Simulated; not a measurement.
Input for the program: R-PBE0/def2-TZVPP on C2H4 (SMILES C=C).

Input:
```yaml
crystal:
  periodic: [false, false, false]
  atoms:
    - {symbol: C, position_ang: [-0.66203009, -0.00497945, -0.01848744]}
    - {symbol: C, position_ang: [0.66203009, 0.00497945, 0.01848744]}
    - {symbol: H, position_ang: [-1.23918624, 0.91176517, -0.00780313]}
    - {symbol: H, position_ang: [-1.22384631, -0.93029085, -0.06097800]}
    - {symbol: H, position_ang: [1.23918624, -0.91176517, 0.00780313]}
    - {symbol: H, position_ang: [1.22384631, 0.93029085, 0.06097800]}
basis:
  gaussian:
    orbitals: def2-TZVPP
hamiltonian:
  xc: {name: PBE0}
accuracy: high
relax: {f_tol: 0.0005, max_steps: 60}
scf: {lower_state_search: off}
output: {forces: true}
```

The log:

```
WARN dft: RAYON_NUM_THREADS=1 ignored (pool sized by the plan → 1); use --threads N
Functional definition: PBE0
these checks for a lower state are left out or cut short: stability, starts, cluster_reference, orbital_swaps, neighbouring_geometries, increment
integrals: 0.19 GiB planned
2212 factors; integrals over basis functions are off by at most 1.7e-9 eV
mean field: 0.47 GiB planned
mean field evaluation 1: about -2131.6005 eV, gradient 4.5e1 eV
mean field evaluation 2: about -2130.8999 eV, gradient 4.7e1 eV
mean field evaluation 4: about -2136.4607 eV, gradient 2.6e-1 eV
mean field evaluation 8: about -2136.4626 eV, gradient 2.2e-3 eV
mean field evaluation 16: about -2136.4626 eV, gradient 5.3e-8 eV
mean field -2136.46261899 eV, -78.5135531014 hartree, gradient 4.5e-8 eV, S^2 0.000000; 0 other end points of the search recorded, 0 dependent functions left out
the calculation of the forces begins
reference -2136.46262121 eV, -78.5135531832 hartree; 8, 8 occupied and 110, 110 virtual orbitals, 2212 factors
relax step   1: F+E_penalty+E_count = -2136.46261899 eV  Δ(F+E_penalty+E_count) = +0.000e0 eV  max|allowed force component| = 1.083e-1 eV/Å  Δτ_max = 0.0000 Å  (14 SCF iters, accepted)
these checks for a lower state are left out or cut short: stability, starts, cluster_reference, orbital_swaps, neighbouring_geometries, increment
integrals: 0.19 GiB planned
2212 factors; integrals over basis functions are off by at most 1.8e-9 eV
mean field: 0.47 GiB planned
mean field -2136.46276477 eV, -78.5135584587 hartree, gradient 3.1e-8 eV, S^2 0.000000; 0 other end points of the search recorded, 0 dependent functions left out
the calculation of the forces begins
reference -2136.46276699 eV, -78.5135585405 hartree; 8, 8 occupied and 110, 110 virtual orbitals, 2212 factors
relax step   2: F+E_penalty+E_count = -2136.46276477 eV  Δ(F+E_penalty+E_count) = -1.458e-4 eV  max|allowed force component| = 1.526e-2 eV/Å  Δτ_max = 0.0015 Å  (14 SCF iters, accepted)
these checks for a lower state are left out or cut short: stability, starts, cluster_reference, orbital_swaps, neighbouring_geometries, increment
integrals: 0.19 GiB planned
2212 factors; integrals over basis functions are off by at most 1.8e-9 eV
mean field: 0.47 GiB planned
mean field -2136.46277257 eV, -78.5135587456 hartree, gradient 9.2e-9 eV, S^2 0.000000; 0 other end points of the search recorded, 0 dependent functions left out
the calculation of the forces begins
reference -2136.46277480 eV, -78.5135588274 hartree; 8, 8 occupied and 110, 110 virtual orbitals, 2212 factors
relax step   3: F+E_penalty+E_count = -2136.46277257 eV  Δ(F+E_penalty+E_count) = -7.807e-6 eV  max|allowed force component| = 3.468e-3 eV/Å  Δτ_max = 0.0005 Å  (14 SCF iters, accepted)
these checks for a lower state are left out or cut short: stability, starts, cluster_reference, orbital_swaps, neighbouring_geometries, increment
integrals: 0.19 GiB planned
2212 factors; integrals over basis functions are off by at most 1.8e-9 eV
mean field: 0.47 GiB planned
mean field evaluation 32: about -2136.4610 eV, gradient 6.2e-2 eV
mean field -2136.46277279 eV, -78.5135587534 hartree, gradient 1.7e-8 eV, S^2 0.000000; 0 other end points of the search recorded, 0 dependent functions left out
the calculation of the forces begins
reference -2136.46277501 eV, -78.5135588352 hartree; 8, 8 occupied and 110, 110 virtual orbitals, 2212 factors
relax step   4: F+E_penalty+E_count = -2136.46277279 eV  Δ(F+E_penalty+E_count) = -2.124e-7 eV  max|allowed force component| = 1.531e-3 eV/Å  Δτ_max = 0.0001 Å  (12 SCF iters, accepted)
these checks for a lower state are left out or cut short: stability, starts, cluster_reference, orbital_swaps, neighbouring_geometries, increment
integrals: 0.19 GiB planned
2212 factors; integrals over basis functions are off by at most 1.8e-9 eV
mean field: 0.47 GiB planned
mean field -2136.46277281 eV, -78.5135587545 hartree, gradient 2.8e-8 eV, S^2 0.000000; 0 other end points of the search recorded, 0 dependent functions left out
the calculation of the forces begins
reference -2136.46277504 eV, -78.5135588363 hartree; 8, 8 occupied and 110, 110 virtual orbitals, 2212 factors
relax step   5: F+E_penalty+E_count = -2136.46277281 eV  Δ(F+E_penalty+E_count) = -2.892e-8 eV  max|allowed force component| = 1.265e-5 eV/Å  Δτ_max = 0.0000 Å  (11 SCF iters, accepted)
Total energy: -2136.46277504 eV, -78.5135588363 hartree
Atom 0 at    -0.661242    -0.004974    -0.018465 Å, force    -0.000013    -0.000000    -0.000000 eV/Å
Atom 1 at     0.661242     0.004974     0.018465 Å, force     0.000013     0.000000     0.000000 eV/Å
Atom 2 at    -1.237601     0.913076    -0.007721 Å, force     0.000002    -0.000005    -0.000000 eV/Å
Atom 3 at    -1.222240    -0.931578    -0.060971 Å, force     0.000002     0.000006     0.000000 eV/Å
Atom 4 at     1.237601    -0.913076     0.007721 Å, force    -0.000002     0.000005     0.000000 eV/Å
Atom 5 at     1.222240     0.931578     0.060971 Å, force    -0.000002    -0.000006    -0.000000 eV/Å
Dipole moment:     0.000000    -0.000000    -0.000000 e Å
Checks for a lower state left out: stability, starts, cluster_reference, orbital_swaps, neighbouring_geometries, increment
```

Self-consistency was reached.

Cost: about 40 core-seconds (a rough figure).
